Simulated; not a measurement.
Program: an electronic-structure code.

Input file:

```yaml
crystal:
  periodic: [false, false, false]
  atoms:
    - { symbol: Si, position_ang: [0.009025, 0.0, -0.002772] }
    - { symbol: H, position_ang: [0.023049, 0.0, 1.485312] }
    - { symbol: Cl, position_ang: [1.962081, 0.0, -0.692918] }
    - { symbol: H, position_ang: [-0.680478, 1.219132, -0.505661] }
    - { symbol: H, position_ang: [-0.680478, -1.219132, -0.505661] }
basis:
  gaussian: { orbitals: def2-SVP }
hamiltonian:
  xc: r2scan
  dispersion: d4
md:
  timestep: 0.25
  n_steps: 25
  ensemble: nvt_langevin
  temperature: 1500.0
  initial_velocities: maxwell_boltzmann
  seed: 601721
  temperature_schedule: [{ n_steps: 500, end_temperature: 100.0 }]
```

Launched with:

```bash
$ dft run input.yaml --threads 1 --pin off --max-ram 2048MiB --backend cpu --events-out ev --progress --plain --runs-dir out
```

Q: What happens when this is run?

A: The input was rejected before any iteration.

```
Error: invalid value for `md.temperature_schedule`: takes 500 steps (the sum of its n_steps), more than the run's md.n_steps: 25 — raise that, or shorten the schedule
```

Run time: the r2SCAN-D4/def2-SVP dynamics run behind this (5 atoms in its input) lasted 0.03 s of wall time on one thread of Arm Neoverse V1. The host was shared, so the time is rough. The program was a development build.
